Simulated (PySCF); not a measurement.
Parents of the type SiH3-X, H atom removed and the species left after one step. All species are isolated molecules in the gas phase. One relaxed conformer stands for each flexible species; it need not be the lowest. Strings in code marks are SMILES.

Computed with PBE-D3(BJ)/def2-TZVP // r2SCAN-D4/def2-TZVP in PySCF. 

```json
[
 {"species": "X = methyl, parent (`C[SiH3]`)", "dipole moment (D)": "0.86"},
 {"species": "X = ethyl, parent", "dipole moment (D)": "0.94"},
 {"species": "X = ethyl, H atom removed", "dipole moment (D)": "–"},
 {"species": "X = hydroxy, parent (`O[SiH3]`)", "dipole moment (D)": "1.32"},
 {"species": "X = amino, H atom removed (`N[SiH2]`)", "dipole moment (D)": "–"},
 {"species": "X = formyl, parent", "dipole moment (D)": "1.98"},
 {"species": "X = methylthio, H atom removed (`CS[SiH2]`)", "dipole moment (D)": "–"},
 {"species": "X = methylsulfonyl, H atom removed (`CS(=O)(=O)[SiH2]`)", "dipole moment (D)": "–"}
]
```
